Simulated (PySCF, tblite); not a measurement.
# C3H5NO: changes of charge, part 2 of 3

tblite 0.8.0 and PySCF 2.14.0. Atoms count from 0.

## Step 9: Harmonic vibrations with GFN2-xTB

Job settings and geometry (Å):

```
{"job": {"kind": "ir", "xc": "GFN2-xTB", "basis": "xTB"}, "charge": 1, "multiplicity": 2}
C     -1.427677     0.178780     0.210484
O     -0.391409     0.137093    -0.689599
C      0.796935    -0.490765    -0.399133
C      1.819644     0.469107     0.048406
N      2.581252     1.214356     0.436590
H     -2.344764    -0.158993    -0.308841
H     -1.657175     1.237269     0.441833
H     -1.263338    -0.394809     1.127205
H      1.199258    -0.909700    -1.339816
H      0.720396    -1.262164     0.385448
```

Output:

```text
mode    cm-1     km/mol
  1      61.3      7.13
  2     121.4     12.13
  3     231.8     25.22
  4     344.3      4.19
  5     416.9      9.53
  6     506.7     15.19
  7     869.4     16.71
  8     898.6     13.62
  9     979.9     46.82
 10    1000.3      3.29
 11    1077.7     22.78
 12    1128.5    181.65
 13    1191.7     19.47
 14    1228.3      5.13
 15    1271.2     43.58
 16    1322.2    249.49
 17    1335.0     14.74
 18    1391.7     53.26
 19    2424.8    102.73
 20    2779.8     61.96
 21    2836.6    193.44
 22    2847.5    128.26
 23    2867.8      5.96
 24    2979.4      5.68
ZPE 192.075  H(298)-E 210.425  G(298)-E 113.978 kJ/mol  S 323.49 J/(mol K)
```

Which atoms move in the most intense modes:

| cm⁻¹ | km/mol | atoms |
| --- | --- | --- |
| 980 | 46.8 | C2 33 %, C0 20 %, H5 15 %, O1 12 % |
| 1128 | 181.7 | O1 35 %, C2 23 %, C0 14 % |
| 1322 | 249.5 | H5 44 %, H6 43 % |
| 1392 | 53.3 | H7 48 %, H5 21 %, H6 19 % |
| 2425 | 102.7 | C3 58 %, N4 41 % |
| 2780 | 62.0 | H6 56 %, H5 36 % |
| 2837 | 193.4 | H8 61 %, H5 18 %, H6 11 % |
| 2848 | 128.3 | H5 39 %, H8 29 %, H6 26 % |

## Step 10: Geometry optimisation at PBE0-D3(BJ)/def2-SVP

This step treats C₃H₅NO+ (doublet), labelled `COCC#[N+]` (the label fixes atoms and charge, not where charge and spin sit).

Settings changed since step 9:

```diff
@@ -1,2 +1,2 @@
-{"job": {"kind": "ir", "xc": "GFN2-xTB", "basis": "xTB"}, "charge": 1, "multiplicity": 2}
+{"job": {"xc": "PBE0", "basis": "def2-SVP", "d3": "d3bj", "grid": 1, "kind": "geom"}, "charge": 1, "multiplicity": 2}
 C     -1.427677     0.178780     0.210484
```

Output:

```text
step   0  E = -246.40104220  max force = 0.052048
step   1  E = -246.40643532  max force = 0.008437
step   2  E = -246.40699741  max force = 0.003166
step   3  E = -246.40716637  max force = 0.001734
step   4  E = -246.40741884  max force = 0.007133
step   5  E = -246.40805699  max force = 0.011950
step   6  E = -246.40874539  max force = 0.004814
step   7  E = -246.40922592  max force = 0.003244
step   8  E = -246.40978112  max force = 0.007282
step   9  E = -246.41001698  max force = 0.004078
step  10  E = -246.41019039  max force = 0.001618
step  11  E = -246.41022814  max force = 0.001661
step  12  E = -246.41028995  max force = 0.001168
step  13  E = -246.41030618  max force = 0.000426
step  14  E = -246.41031610  max force = 0.000579
step  15  E = -246.41032520  max force = 0.000605
step  16  E = -246.41033143  max force = 0.000533
step  17  E = -246.41033416  max force = 0.000214
optimisation converged
```

Wall time 73 s (1 thread of Arm Neoverse V2, shared host).

The steps of the relaxation:

```csv
step,energy from step 0 (eV),largest force component (eV/Å)
0,0.0000,2.6764
1,-0.1468,0.4338
2,-0.1620,0.1628
3,-0.1666,0.0892
4,-0.1735,0.3668
5,-0.1909,0.6145
6,-0.2096,0.2475
7,-0.2227,0.1668
8,-0.2378,0.3745
9,-0.2442,0.2097
10,-0.2489,0.0832
11,-0.2500,0.0854
12,-0.2516,0.0601
13,-0.2521,0.0219
14,-0.2524,0.0298
15,-0.2526,0.0311
16,-0.2528,0.0274
17,-0.2528,0.0110
```

Close pairs (by a distance rule), those that changed most:

```csv
bond,before (Å),after (Å),change (Å)
C2–C3,1.472,1.444,-0.029
C3–N4,1.134,1.158,+0.024
C0–O1,1.373,1.390,+0.017
C2–H9,1.103,1.118,+0.015
O1–C2,1.375,1.390,+0.014
C2–H8,1.106,1.119,+0.013
C0–H6,1.108,1.114,+0.006
C0–H5,1.107,1.113,+0.006
```

The final coordinates are the input of the step that follows.

```csv
at the end point,value
"rotational constants (GHz, main isotopes)","30.588, 2.419, 2.305"
⟨S²⟩,0.755
```

## Step 11: Harmonic vibrations (C3H5NO+ (doublet), COCC#[N+]): PBE0-D3(BJ)/def2-SVP

Job settings and geometry (Å):

```
{"job": {"xc": "PBE0", "basis": "def2-SVP", "d3": "d3bj", "grid": 2, "kind": "hessian"}, "charge": 1, "multiplicity": 2}
C     -1.552589    -0.060564    -0.089230
O     -0.307905     0.558485    -0.073419
C      0.859823    -0.185308     0.044794
C      2.039779     0.645187     0.093391
N      3.008684     1.277899     0.139750
H     -2.063248     0.295536    -1.011548
H     -2.139715     0.411340     0.731095
H     -1.503460    -1.154725    -0.010830
H      0.907141    -0.906999    -0.809117
H      0.784913    -0.844388     0.944148
```

Output:

```text
coarse grid: 8512 points
cycle   1  E = -246.2868660963  dE =  9.552e-01  |g| = 3.784e-01  |ddm| = 2.347e+00
cycle   2  E = -245.4245608670  dE =  8.623e-01  |g| = 1.204e+00  |ddm| = 1.406e+00
cycle   3  E = -246.3249898809  dE = -9.004e-01  |g| = 3.220e-01  |ddm| = 1.295e+00
cycle   4  E = -246.3647776470  dE = -3.979e-02  |g| = 1.048e-01  |ddm| = 2.384e-01
cycle   5  E = -246.3701311177  dE = -5.353e-03  |g| = 5.608e-02  |ddm| = 9.648e-02
cycle   6  E = -246.3714885184  dE = -1.357e-03  |g| = 1.717e-02  |ddm| = 4.927e-02
cycle   7  E = -246.3716553143  dE = -1.668e-04  |g| = 5.315e-03  |ddm| = 1.757e-02
cycle   8  E = -246.3716757170  dE = -2.040e-05  |g| = 1.324e-03  |ddm| = 7.841e-03
cycle   9  E = -246.3716778759  dE = -2.159e-06  |g| = 4.499e-04  |ddm| = 2.832e-03
final grid: 82688 points
cycle  10  E = -246.4103494683  dE = -8.886e-06  |g| = 6.763e-03  |ddm| = 1.758e-02
cycle  11  E = -246.4103031827  dE =  4.629e-05  |g| = 1.274e-02  |ddm| = 1.490e-02
cycle  12  E = -246.4103667686  dE = -6.359e-05  |g| = 2.015e-03  |ddm| = 1.067e-02
cycle  13  E = -246.4103686136  dE = -1.845e-06  |g| = 6.371e-04  |ddm| = 1.796e-03
cycle  14  E = -246.4103688065  dE = -1.929e-07  |g| = 1.598e-04  |ddm| = 5.093e-04
cycle  15  E = -246.4103688417  dE = -3.515e-08  |g| = 8.568e-05  |ddm| = 2.960e-04
cycle  16  E = -246.4103688587  dE = -1.700e-08  |g| = 4.378e-05  |ddm| = 2.490e-04
cycle  17  E = -246.4103688646  dE = -5.901e-09  |g| = 1.781e-05  |ddm| = 1.774e-04
cycle  18  E = -246.4103688652  dE = -6.447e-10  |g| = 9.316e-06  |ddm| = 5.157e-05
cycle  19  E = -246.4103688654  dE = -1.659e-10  |g| = 2.646e-06  |ddm| = 2.771e-05
cycle  20  E = -246.4103688654  dE = -1.251e-11  |g| = 8.518e-07  |ddm| = 8.778e-06
converged SCF energy = -246.4103688654

mode    cm-1
  1      64.6
  2     170.1
  3     173.3
  4     323.6
  5     371.4
  6     545.1
  7     753.8
  8     890.6
  9     961.1
 10    1028.2
 11    1032.3
 12    1163.9
 13    1165.5
 14    1274.9
 15    1322.7
 16    1331.0
 17    1339.8
 18    1458.4
 19    2397.7
 20    2910.3
 21    2949.7
 22    2964.4
 23    3010.1
 24    3203.4
ZPE 196.223  H(298)-E 214.760  G(298)-E 118.442 kJ/mol  S 323.05 J/(mol K)
```

It took 3.3 min on 1 thread of Arm Neoverse V2, shared host; peak memory 1.6 GiB.

Zero-point energy 196.22 kJ/mol (xTB gave 192.07).

## Step 12: Single point (C₃H₅NO): wB97X-D3(BJ)/ma-def2-TZVP

Geometry: PBE0-D3(BJ)/def2-SVP, that of another charge or spin state.

Settings changed since step 11:

```diff
@@ -1,2 +1,2 @@
-{"job": {"xc": "PBE0", "basis": "def2-SVP", "d3": "d3bj", "grid": 2, "kind": "hessian"}, "charge": 1, "multiplicity": 2}
+{"job": {"kind": "sp", "xc": "wB97X", "basis": "ma-def2-TZVP", "d3": "d3bj", "grid": 2}, "charge": 0, "multiplicity": 1}
 C     -1.552589    -0.060564    -0.089230
```

Output:

```text
coarse grid: 8512 points
cycle   1  E = -247.3222616987  dE =  7.235e-01  |g| = 7.361e-01  |ddm| = 2.328e+00
cycle   2  E = -247.2604162436  dE =  6.185e-02  |g| = 9.795e-01  |ddm| = 1.107e+00
cycle   3  E = -247.4376025724  dE = -1.772e-01  |g| = 9.925e-02  |ddm| = 5.501e-01
cycle   4  E = -247.4388969891  dE = -1.294e-03  |g| = 6.232e-02  |ddm| = 8.912e-02
cycle   5  E = -247.4396186198  dE = -7.216e-04  |g| = 9.377e-03  |ddm| = 4.474e-02
cycle   6  E = -247.4396398826  dE = -2.126e-05  |g| = 2.541e-03  |ddm| = 1.145e-02
cycle   7  E = -247.4396418960  dE = -2.013e-06  |g| = 6.017e-04  |ddm| = 4.900e-03
final grid: 82688 points
cycle   8  E = -247.4300006900  dE = -3.815e-05  |g| = 4.997e-03  |ddm| = 7.610e-02
cycle   9  E = -247.4300005780  dE =  1.120e-07  |g| = 5.147e-03  |ddm| = 7.510e-03
cycle  10  E = -247.4300046257  dE = -4.048e-06  |g| = 3.363e-04  |ddm| = 2.529e-03
cycle  11  E = -247.4300046474  dE = -2.172e-08  |g| = 1.995e-04  |ddm| = 6.599e-04
cycle  12  E = -247.4300046550  dE = -7.537e-09  |g| = 7.242e-05  |ddm| = 2.131e-04
converged SCF energy = -247.4300046550
```

Wall time 6.8 s (1 thread of Arm Neoverse V2, shared host); peak memory 0.68 GiB.

## Step 13: Single point (C₃H₅NO+ (doublet), COCC#[N+]): wB97X-D3(BJ)/ma-def2-TZVP

Geometry: PBE0-D3(BJ)/def2-SVP.

Settings changed since step 12:

```diff
@@ -1,2 +1,2 @@
-{"job": {"kind": "sp", "xc": "wB97X", "basis": "ma-def2-TZVP", "d3": "d3bj", "grid": 2}, "charge": 0, "multiplicity": 1}
+{"job": {"kind": "sp", "xc": "wB97X", "basis": "ma-def2-TZVP", "d3": "d3bj", "grid": 2}, "charge": 1, "multiplicity": 2}
 C     -1.552589    -0.060564    -0.089230
```

Output:

```text
final grid: 82688 points
cycle   1  E = -246.9577366577  dE =  1.888e-02  |g| = 4.967e-01  |ddm| = 4.911e-01
cycle   2  E = -246.8983524513  dE =  5.938e-02  |g| = 6.390e-01  |ddm| = 5.270e-01
cycle   3  E = -247.0444820528  dE = -1.461e-01  |g| = 5.258e-02  |ddm| = 3.141e-01
cycle   4  E = -247.0455329950  dE = -1.051e-03  |g| = 3.182e-02  |ddm| = 4.689e-02
cycle   5  E = -247.0462290714  dE = -6.961e-04  |g| = 1.335e-02  |ddm| = 2.664e-02
cycle   6  E = -247.0464627999  dE = -2.337e-04  |g| = 7.162e-03  |ddm| = 1.627e-02
cycle   7  E = -247.0466653406  dE = -2.025e-04  |g| = 2.185e-03  |ddm| = 2.485e-02
cycle   8  E = -247.0466942780  dE = -2.894e-05  |g| = 1.322e-03  |ddm| = 8.811e-03
cycle   9  E = -247.0467023401  dE = -8.062e-06  |g| = 6.580e-04  |ddm| = 4.849e-03
cycle  10  E = -247.0467047497  dE = -2.410e-06  |g| = 3.208e-04  |ddm| = 3.082e-03
cycle  11  E = -247.0467050691  dE = -3.194e-07  |g| = 1.530e-04  |ddm| = 9.242e-04
cycle  12  E = -247.0467051285  dE = -5.946e-08  |g| = 1.078e-04  |ddm| = 3.199e-04
cycle  13  E = -247.0467051520  dE = -2.345e-08  |g| = 7.989e-05  |ddm| = 3.222e-04
cycle  14  E = -247.0467051658  dE = -1.379e-08  |g| = 4.820e-05  |ddm| = 1.694e-04
cycle  15  E = -247.0467051695  dE = -3.719e-09  |g| = 1.953e-05  |ddm| = 8.320e-05
converged SCF energy = -247.0467051695
```

It took 18 s on 1 thread of Arm Neoverse V2, shared host; peak memory 0.77 GiB.

## Step 14: Single point (C₃H₅NO): wB97X-D3(BJ)/ma-def2-TZVP in acetonitrile

Geometry: PBE0-D3(BJ)/def2-SVP.

Job settings and geometry (Å):

```
{"job": {"kind": "sp", "xc": "wB97X", "basis": "ma-def2-TZVP", "d3": "d3bj", "grid": 2, "solvent": "acetonitrile"}, "charge": 0, "multiplicity": 1}
C     -1.340819     0.187785     0.181241
O     -0.485842    -0.274903    -0.829386
C      0.791951    -0.588757    -0.394352
C      1.561548     0.589066     0.051081
N      2.131855     1.529587     0.409566
H     -2.319782     0.370145    -0.280007
H     -0.977398     1.130999     0.628763
H     -1.459613    -0.561029     0.987563
H      1.328073    -1.052021    -1.236528
H      0.785384    -1.320007     0.439692
```

Output:

```text
final grid: 82688 points
cycle   1  E = -247.4544463454  dE = -1.278e-03  |g| = 5.210e-02  |ddm| = 1.925e-01
cycle   2  E = -247.4541921685  dE =  2.542e-04  |g| = 6.593e-02  |ddm| = 9.298e-02
cycle   3  E = -247.4550520495  dE = -8.599e-04  |g| = 5.484e-03  |ddm| = 3.358e-02
cycle   4  E = -247.4550670082  dE = -1.496e-05  |g| = 1.966e-03  |ddm| = 2.925e-02
cycle   5  E = -247.4550679461  dE = -9.379e-07  |g| = 6.316e-04  |ddm| = 5.348e-03
cycle   6  E = -247.4550680439  dE = -9.780e-08  |g| = 1.164e-04  |ddm| = 2.011e-03
cycle   7  E = -247.4550680493  dE = -5.407e-09  |g| = 3.637e-05  |ddm| = 5.728e-04
converged SCF energy = -247.4550680493
```

Run time: 6.9 s. Hardware: 1 thread of Arm Neoverse V2, shared host; peak memory 0.78 GiB.

## Step 15: Single point (C₃H₅NO+ (doublet), COCC#[N+]): wB97X-D3(BJ)/ma-def2-TZVP in acetonitrile

Geometry: PBE0-D3(BJ)/def2-SVP.

Job settings and geometry (Å):

```
{"job": {"kind": "sp", "xc": "wB97X", "basis": "ma-def2-TZVP", "d3": "d3bj", "grid": 2, "solvent": "acetonitrile"}, "charge": 1, "multiplicity": 2}
C     -1.552589    -0.060564    -0.089230
O     -0.307905     0.558485    -0.073419
C      0.859823    -0.185308     0.044794
C      2.039779     0.645187     0.093391
N      3.008684     1.277899     0.139750
H     -2.063248     0.295536    -1.011548
H     -2.139715     0.411340     0.731095
H     -1.503460    -1.154725    -0.010830
H      0.907141    -0.906999    -0.809117
H      0.784913    -0.844388     0.944148
```

Output:

```text
final grid: 82688 points
cycle   1  E = -247.1612051739  dE = -3.868e-03  |g| = 7.057e-02  |ddm| = 2.224e-01
cycle   2  E = -247.1601590470  dE =  1.046e-03  |g| = 9.019e-02  |ddm| = 1.271e-01
cycle   3  E = -247.1634610348  dE = -3.302e-03  |g| = 8.223e-03  |ddm| = 4.792e-02
cycle   4  E = -247.1635512584  dE = -9.022e-05  |g| = 3.083e-03  |ddm| = 3.215e-02
cycle   5  E = -247.1635702337  dE = -1.898e-05  |g| = 1.243e-03  |ddm| = 1.202e-02
cycle   6  E = -247.1635776802  dE = -7.446e-06  |g| = 8.958e-04  |ddm| = 4.400e-03
cycle   7  E = -247.1635803601  dE = -2.680e-06  |g| = 4.101e-04  |ddm| = 2.512e-03
cycle   8  E = -247.1635808365  dE = -4.764e-07  |g| = 1.280e-04  |ddm| = 1.376e-03
cycle   9  E = -247.1635808809  dE = -4.445e-08  |g| = 7.466e-05  |ddm| = 5.404e-04
cycle  10  E = -247.1635808955  dE = -1.456e-08  |g| = 4.370e-05  |ddm| = 1.503e-04
cycle  11  E = -247.1635809018  dE = -6.337e-09  |g| = 2.165e-05  |ddm| = 1.071e-04
converged SCF energy = -247.1635809018
```

It took 14 s on 1 thread of Arm Neoverse V2, shared host; peak memory 0.78 GiB.

## Step 16: Changes of charge: wB97X-D3(BJ)/ma-def2-TZVP

This step combines the energies above: geometries from PBE0-D3(BJ)/def2-SVP, zero-point and thermal terms from PBE0-D3(BJ)/def2-SVP.

Job settings and geometry (Å):

```
{"job": {"kind": "rx", "dirs": [1], "geom": {"xc": "PBE0", "basis": "def2-SVP", "d3": "d3bj", "grid": 1}, "hess": 1, "level": {"xc": "wB97X", "basis": "ma-def2-TZVP", "d3": "d3bj", "solvents": ["acetonitrile"]}}, "charge": 0, "multiplicity": 1}
C     -1.340819     0.187785     0.181241
O     -0.485842    -0.274903    -0.829386
C      0.791951    -0.588757    -0.394352
C      1.561548     0.589066     0.051081
N      2.131855     1.529587     0.409566
H     -2.319782     0.370145    -0.280007
H     -0.977398     1.130999     0.628763
H     -1.459613    -0.561029     0.987563
H      1.328073    -1.052021    -1.236528
H      0.785384    -1.320007     0.439692
```

Output (the driver's rows laid out field by field):

```text
ionisation and electron attachment, wB97X-D3(BJ)/ma-def2-TZVP // PBE0-D3(BJ)/def2-SVP

row 1
  change                  oxidation
  charge                  1
  multiplicity            2
  vertical_ev             11.0575
  vertical_s2             0.755
  formula                 C3H5NO
  smiles                  COCC#[N+]
  kept                    yes
  pieces                  1
  point_group             C1
  adiabatic_electronic_ev 10.8038
  adiabatic_ev            10.6758
  free_energy_ev          10.6503
  s2                      0.755
  bonds_moved             2 3 1.476 1.444; 2 8 1.101 1.119; 0 5 1.097 1.113; 0 1 1.402 1.39
  spin_on                 1 O 0.703
  charge_moved            1 O 0.411; 4 N 0.164; 6 H 0.123; 9 H 0.101
  vertical_back_ev        10.4301
  relaxation_parent_ev    0.3736
  relaxation_ion_ev       0.2538
  reorganisation_ev       0.6274
  solution                solvent acetonitrile, absolute_potential_v 7.7783, solvation_parent_kj -29.75, solvation_ion_kj -306.86
```

Run time: 7.6 min. Hardware: 1 thread of Arm Neoverse V2, shared host; peak memory 0.78 GiB.

Energy taken up on oxidation, or given off on reduction (eV; adiabatic with zero-point energy):

```
                    change    product  vertical  adiabatic  free energy  reorganisation  ⟨S²⟩
oxidation (multiplicity 2)  COCC#[N+]     11.06      10.68        10.65            0.63  0.76
```

On oxidation to multiplicity 2 charge changes most on O1 (+0.41 e), N4 (+0.16 e), H6 (+0.12 e); the spin sits on O1 (0.70); the bond C2–C3 goes from 1.476 to 1.444 Å; the absolute potential is 7.78 V in acetonitrile.

## Step 17: Single point (C3H5NO): TPSS-D3(BJ)/ma-def2-TZVP

Geometry: PBE0-D3(BJ)/def2-SVP.

Settings changed since step 16:

```diff
@@ -1,2 +1,2 @@
-{"job": {"kind": "rx", "dirs": [1], "geom": {"xc": "PBE0", "basis": "def2-SVP", "d3": "d3bj", "grid": 1}, "hess": 1, "level": {"xc": "wB97X", "basis": "ma-def2-TZVP", "d3": "d3bj", "solvents": ["acetonitrile"]}}, "charge": 0, "multiplicity": 1}
+{"job": {"kind": "sp", "xc": "TPSS", "basis": "ma-def2-TZVP", "d3": "d3bj", "grid": 3}, "charge": 0, "multiplicity": 1}
 C     -1.340819     0.187785     0.181241
```

Output:

```text
coarse grid: 38200 points
cycle   1  E = -247.3086722036  dE =  4.903e-01  |g| = 7.112e-01  |ddm| = 2.376e+00
cycle   2  E = -246.8598875886  dE =  4.488e-01  |g| = 1.620e+00  |ddm| = 2.124e+00
cycle   3  E = -247.3825485447  dE = -5.227e-01  |g| = 3.214e-01  |ddm| = 1.685e+00
cycle   4  E = -247.4005870332  dE = -1.804e-02  |g| = 1.582e-01  |ddm| = 2.593e-01
cycle   5  E = -247.4055211015  dE = -4.934e-03  |g| = 3.609e-02  |ddm| = 1.194e-01
cycle   6  E = -247.4058017810  dE = -2.807e-04  |g| = 7.288e-03  |ddm| = 4.129e-02
cycle   7  E = -247.4058134554  dE = -1.167e-05  |g| = 1.701e-03  |ddm| = 8.936e-03
cycle   8  E = -247.4058140888  dE = -6.334e-07  |g| = 4.492e-04  |ddm| = 1.856e-03
final grid: 119384 points
cycle   9  E = -247.4058812320  dE = -2.737e-08  |g| = 6.137e-04  |ddm| = 7.013e-03
cycle  10  E = -247.4058811243  dE =  1.077e-07  |g| = 9.247e-04  |ddm| = 1.355e-03
cycle  11  E = -247.4058812973  dE = -1.730e-07  |g| = 3.390e-04  |ddm| = 7.791e-04
cycle  12  E = -247.4058813224  dE = -2.508e-08  |g| = 3.554e-05  |ddm| = 1.946e-04
cycle  13  E = -247.4058813226  dE = -2.674e-10  |g| = 8.128e-06  |ddm| = 3.428e-05
converged SCF energy = -247.4058813226
```

Run time: 23 s. Hardware: 1 thread of Arm Neoverse V2, shared host; peak memory 0.5 GiB.

[end of part 2 of 3]
